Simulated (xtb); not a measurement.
# One shape, several levels: C2H7B (BMe2H)

We compute a comparison of 6 runs (GFN1-xTB) of C2H7B (BMe2H). 

Program for the calculation: xtb 6.7.1.

1 further run of the same task is left out (set aside as unsound or not needed).

## 1. The structure to begin with

The species is C2H7B (10 atoms), meant as a singlet with charge 0. As SMILES, `[H]B(C)C`. The shape is that of a GFN2-xTB optimisation.

Bond lengths: B1–C2 1.571 Å, B1–C6 1.571 Å, C2–H3 1.091 Å, C2–H4 1.087 Å, C2–H5 1.088 Å, C6–H7 1.091 Å, C6–H8 1.087 Å, C6–H9 1.088 Å, B1–H10 1.174 Å. Some angles: C2–B1–C6 121.4°, B1–C2–H3 108.1°, B1–C2–H4 114.3°, B1–C2–H5 113.0°, C2–B1–H10 119.4°, C6–B1–H10 119.2°, B1–C6–H7 108.4°, B1–C6–H8 114.4°, B1–C6–H9 112.7°, H3–C2–H4 106.8°.

## 2. A single-point energy at GFN1-xTB (ALPB aniline) (run 1)

Contents of input.xyz:

```xyz
10

B     -0.30638    -0.52321    -0.02037
C      1.26390    -0.55556     0.02064
H      1.57170    -0.78645     1.04197
H      1.73807     0.38640    -0.24463
H      1.69015    -1.34055    -0.60077
C     -1.09875     0.83363    -0.01396
H     -1.47493     1.01669    -1.02185
H     -0.50324     1.69981     0.26406
H     -1.97811     0.80368     0.62680
H     -0.90241    -1.53443    -0.05189
```

On the command line:

```bash
$ xtb input.xyz --alpb aniline --gfn 1 | tee input.out
```

The log of the run:

```text
* xtb version 6.7.1
[...]
      * Solvation model:               ALPB
        Solvent                        aniline
[...]
        Solvent mass                       9.3130E+01 g/mol
[...]
          :  # basis functions                  26          :
[...]
          :  # electrons                        18          :
[...]
          :  Hamiltonian                  GFN1-xTB          :
[...]
          :  net charge                          0          :
          :  unpaired electrons                  0          :
[...]
   *** convergence criteria satisfied after 10 iterations ***
[...]
         ::                     SUMMARY                     ::
         :::::::::::::::::::::::::::::::::::::::::::::::::::::
         :: total energy              -9.409015429892 Eh    ::
         :: total w/o Gsasa/hb        -9.405727222155 Eh    ::
         :: gradient norm              0.016693698040 Eh/a0 ::
         :: HOMO-LUMO gap              5.078861089665 eV    ::
         ::.................................................::
         :: SCC energy                -9.551355292730 Eh    ::
         :: -> electrostatic           0.002148014711 Eh    ::
         :: -> Gsolv                  -0.003748668531 Eh    ::
         ::    -> Gelec               -0.000460460793 Eh    ::
         ::    -> Gsasa               -0.006115697686 Eh    ::
         ::    -> Ghb                 -0.000244337313 Eh    ::
         ::    -> Gshift               0.003071827262 Eh    ::
         :: repulsion energy           0.144513041671 Eh    ::
         :: dispersion energy         -0.002173178833 Eh    ::
         :: halogen bond corr.         0.000000000000 Eh    ::
[...]
         9        2.0000           -0.4495443             -12.2327 (HOMO)
        10                         -0.2628996              -7.1539 (LUMO)
[...]
     #   Z sym  total        # sym  WBO       # sym  WBO       # sym  WBO
 ---------------------------------------------------------------------------
     1   5 B    3.183 --     2 C    1.051     6 C    1.050    10 H    0.957
     2   6 C    3.977 --     1 B    1.051     4 H    0.980     5 H    0.971
                             3 H    0.947
     3   1 H    1.001 --     2 C    0.947
     4   1 H    1.003 --     2 C    0.980
     5   1 H    1.004 --     2 C    0.971
     6   6 C    3.977 --     1 B    1.050     8 H    0.981     9 H    0.969
                             7 H    0.948
     7   1 H    1.001 --     6 C    0.948
     8   1 H    1.003 --     6 C    0.981
     9   1 H    1.004 --     6 C    0.969
    10   1 H    0.993 --     1 B    0.957
 ---------------------------------------------------------------------------
[...]
          | TOTAL ENERGY               -9.409015429892 Eh   |
          | GRADIENT NORM               0.016693698040 Eh/α |
          | HOMO-LUMO GAP               5.078861089665 eV   |
           -------------------------------------------------
[...]
```

Standard error:

```text
normal termination of xtb
```

It took 0.047 s on 1 thread of Intel Xeon Platinum 8259CL at 2.50GHz (Skylake/Cascade Lake), shared host.

## 3. A single-point energy at GFN1-xTB (ALPB dioxane) (run 2)

Contents of input.xyz:

```xyz
10

B     -0.30638000    -0.52321000    -0.02037000
C      1.26390000    -0.55556000     0.02064000
H      1.57170000    -0.78645000     1.04197000
H      1.73807000     0.38640000    -0.24463000
H      1.69015000    -1.34055000    -0.60077000
C     -1.09875000     0.83363000    -0.01396000
H     -1.47493000     1.01669000    -1.02185000
H     -0.50324000     1.69981000     0.26406000
H     -1.97811000     0.80368000     0.62680000
H     -0.90241000    -1.53443000    -0.05189000
```

On the command line:

```bash
$ xtb input.xyz --gfn 1 --sp --alpb dioxane > input.out
```

The log of the run:

```text
* xtb version 6.7.1
[...]
      * Solvation model:               ALPB
        Solvent                        dioxane
[...]
        Solvent mass                       8.8110E+01 g/mol
[...]
          :  # basis functions                  26          :
[...]
          :  # electrons                        18          :
[...]
          :  Hamiltonian                  GFN1-xTB          :
[...]
          :  net charge                          0          :
          :  unpaired electrons                  0          :
[...]
   *** convergence criteria satisfied after 10 iterations ***
[...]
         ::                     SUMMARY                     ::
         :::::::::::::::::::::::::::::::::::::::::::::::::::::
         :: total energy              -9.409943070801 Eh    ::
         :: total w/o Gsasa/hb        -9.405922365304 Eh    ::
         :: gradient norm              0.016311289923 Eh/a0 ::
         :: HOMO-LUMO gap              5.073114859033 eV    ::
         ::.................................................::
         :: SCC energy                -9.552282933639 Eh    ::
         :: -> electrostatic           0.002136124287 Eh    ::
         :: -> Gsolv                  -0.004674466320 Eh    ::
         ::    -> Gelec               -0.000653760823 Eh    ::
         ::    -> Gsasa               -0.006523893053 Eh    ::
         ::    -> Ghb                 -0.000127111902 Eh    ::
         ::    -> Gshift               0.002630299458 Eh    ::
         :: repulsion energy           0.144513041671 Eh    ::
         :: dispersion energy         -0.002173178833 Eh    ::
         :: halogen bond corr.         0.000000000000 Eh    ::
[...]
         9        2.0000           -0.4498883             -12.2421 (HOMO)
        10                         -0.2634548              -7.1690 (LUMO)
[...]
     #   Z sym  total        # sym  WBO       # sym  WBO       # sym  WBO
 ---------------------------------------------------------------------------
     1   5 B    3.183 --     2 C    1.050     6 C    1.050    10 H    0.957
     2   6 C    3.977 --     1 B    1.050     4 H    0.980     5 H    0.971
                             3 H    0.947
     3   1 H    1.001 --     2 C    0.947
     4   1 H    1.003 --     2 C    0.980
     5   1 H    1.004 --     2 C    0.971
     6   6 C    3.977 --     1 B    1.050     8 H    0.981     9 H    0.969
                             7 H    0.948
     7   1 H    1.001 --     6 C    0.948
     8   1 H    1.003 --     6 C    0.981
     9   1 H    1.004 --     6 C    0.969
    10   1 H    0.993 --     1 B    0.957
 ---------------------------------------------------------------------------
[...]
          | TOTAL ENERGY               -9.409943070801 Eh   |
          | GRADIENT NORM               0.016311289923 Eh/α |
          | HOMO-LUMO GAP               5.073114859033 eV   |
           -------------------------------------------------
[...]
```

Standard error:

```text
normal termination of xtb
```

Wall time 0.043 s (1 thread of Intel Xeon Platinum 8259CL at 2.50GHz (Skylake/Cascade Lake), shared host).

Runs 3 to 5 aren't shown in full; the table further down has their settings and results.

## 4. The energy at GFN1-xTB (ALPB water) (run 6)

Contents of input.inp:

```
$chrg 0
$spin 0
$end
```

Contents of struc.xyz:

```xyz
10
C2H7B
B     -0.306380    -0.523210    -0.020370
C      1.263900    -0.555560     0.020640
H      1.571700    -0.786450     1.041970
H      1.738070     0.386400    -0.244630
H      1.690150    -1.340550    -0.600770
C     -1.098750     0.833630    -0.013960
H     -1.474930     1.016690    -1.021850
H     -0.503240     1.699810     0.264060
H     -1.978110     0.803680     0.626800
H     -0.902410    -1.534430    -0.051890
```

On the command line:

```bash
$ xtb struc.xyz --gfn 1 --alpb water --input input.inp > run.log
```

The log of the run:

```text
* xtb version 6.7.1
[...]
      * Solvation model:               ALPB
        Solvent                        water
[...]
        Solvent mass                       1.8000E+01 g/mol
[...]
          :  # basis functions                  26          :
[...]
          :  # electrons                        18          :
[...]
          :  Hamiltonian                  GFN1-xTB          :
[...]
          :  net charge                          0          :
          :  unpaired electrons                  0          :
[...]
   *** convergence criteria satisfied after 10 iterations ***
[...]
         ::                     SUMMARY                     ::
         :::::::::::::::::::::::::::::::::::::::::::::::::::::
         :: total energy              -9.404080994339 Eh    ::
         :: total w/o Gsasa/hb        -9.405298095947 Eh    ::
         :: gradient norm              0.016833552368 Eh/a0 ::
         :: HOMO-LUMO gap              5.082390289854 eV    ::
         ::.................................................::
         :: SCC energy                -9.546420857177 Eh    ::
         :: -> electrostatic           0.002230637134 Eh    ::
         :: -> Gsolv                   0.001152254745 Eh    ::
         ::    -> Gelec               -0.000064846863 Eh    ::
         ::    -> Gsasa               -0.001978140805 Eh    ::
         ::    -> Ghb                 -0.001050364258 Eh    ::
         ::    -> Gshift               0.004245606671 Eh    ::
         :: repulsion energy           0.144513041671 Eh    ::
         :: dispersion energy         -0.002173178833 Eh    ::
         :: halogen bond corr.         0.000000000000 Eh    ::
[...]
         9        2.0000           -0.4452679             -12.1164 (HOMO)
        10                         -0.2584935              -7.0340 (LUMO)
[...]
     #   Z sym  total        # sym  WBO       # sym  WBO       # sym  WBO
 ---------------------------------------------------------------------------
     1   5 B    3.184 --     2 C    1.051     6 C    1.051    10 H    0.957
     2   6 C    3.977 --     1 B    1.051     4 H    0.980     5 H    0.971
                             3 H    0.946
     3   1 H    1.000 --     2 C    0.946
     4   1 H    1.003 --     2 C    0.980
     5   1 H    1.004 --     2 C    0.971
     6   6 C    3.977 --     1 B    1.051     8 H    0.981     9 H    0.969
                             7 H    0.947
     7   1 H    1.000 --     6 C    0.947
     8   1 H    1.003 --     6 C    0.981
     9   1 H    1.004 --     6 C    0.969
    10   1 H    0.993 --     1 B    0.957
 ---------------------------------------------------------------------------
[...]
          | TOTAL ENERGY               -9.404080994339 Eh   |
          | GRADIENT NORM               0.016833552368 Eh/α |
          | HOMO-LUMO GAP               5.082390289854 eV   |
           -------------------------------------------------
[...]
```

Standard error:

```text
normal termination of xtb
```

It took 0.043 s on 1 thread of Intel Xeon Platinum 8259CL at 2.50GHz (Skylake/Cascade Lake), shared host.

## 5. All runs side by side

```csv
run,level,energy (Eh),dipole moment (D),HOMO energy (eV),LUMO energy (eV),wall time
1,GFN1-xTB (ALPB aniline),-9.409015,0.55,-12.23,-7.15,0.047 s
2,GFN1-xTB (ALPB dioxane),-9.409943,0.54,-12.24,-7.17,0.043 s
3,GFN1-xTB (ALPB ethanol),-9.409425,0.56,-12.16,-7.09,0.051 s
4,GFN1-xTB (ALPB ether),-9.407750,0.55,-12.13,-7.04,0.047 s
5,GFN1-xTB (ALPB thf),-9.408807,0.56,-12.11,-7.02,0.047 s
6,GFN1-xTB (ALPB water),-9.404081,0.56,-12.12,-7.03,0.043 s
```

## 6. Outcome

| quantity | value |
| --- | --- |
| run 6: total energy | -9.40408 Eh |
| run 6: dipole moment | 0.56 D |
| run 6: HOMO energy | -12.12 eV |
| run 6: LUMO energy | -7.03 eV |
| run 6: HOMO–LUMO gap | 5.08 eV |
| run 6: dispersion energy | -5.71 kJ/mol |
| run 6: solvent term in the energy | 3.0 kJ/mol |

Over the runs the total energy spans 0.160 eV. All runs together took 0.28 s, the longest 0.051 s.
